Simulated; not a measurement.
System: CS₂, net charge 0, triplet state. This is an excited triplet: at this geometry the singlet lies 1.06 eV lower at RI-MP2/CBS(aug-cc-pV(T+d)Z,aug-cc-pV(Q+d)Z)+[CCSD(T)-MP2]/aug-cc-pV(T+d)Z. 
Coordinates optimised at B3LYP-D3(BJ)/def2-TZVP:
```xyz
3

C     -0.5449    -0.1896    -0.2270
S     -0.4085    -0.1108     1.3903
S      0.6128     0.1819    -1.3052
```
Charge 0, spin multiplicity 3.

Basis-set convergence of Hartree-Fock and CCSD(T) correlation energies (hartree) with the program. Valence correlation only, unless marked. UHF or UKS for open shells. Spin-orbit coupling is left out. No relativistic terms.

```
basis            functions       E(HF)  E(corr, CCSD(T))
---------------  ---------  ----------  ----------------
aug-cc-pV(D+d)Z         87  -832.87148          -0.42510
aug-cc-pV(T+d)Z        156         ___               ___
```

Q: What belongs in the gaps?

A: 
- aug-cc-pV(T+d)Z, E(HF): -832.90289
- aug-cc-pV(T+d)Z, E(corr, CCSD(T)): -0.51838
